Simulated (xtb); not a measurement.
xtb input:

```bash
xtb mol.xyz --gfn 2 --sp --chrg 1 --uhf 0
```
mol.xyz:
```
4

O      0.36963845     0.69252623    -1.55316292
C      0.12783134     0.25596502    -0.54776687
S     -0.19364496    -0.48553451     0.89295304
H     -0.62577635     0.69255211     1.42465592
```

Problem. Which total energy does the run end on?

Solution. -9.42629 Eh (GFN2-xTB).

It need not be the lowest isomer of its formula.
